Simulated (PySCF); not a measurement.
Gas-phase reaction: 4 C₂H₅OH + 2 CO = 3 CH₃COOH + 2 C₂H₆

Computed with PySCF and rigid-rotor harmonic-oscillator thermochemistry at 1 bar. 'Table' is the NASA 1993 thermochemical table (part measured, part estimated). † marks an energy on the PBE0/def2-TZVP geometry and frequencies. All species are closed-shell singlets.

M06-2X/def2-TZVP† gives ΔH°(298 K) = -313.8 kJ.

What does ωB97M-V/def2-TZVP† give, and where does the table lie?

ωB97M-V/def2-TZVP†: -322.1 kJ. Table: -303.6 kJ.
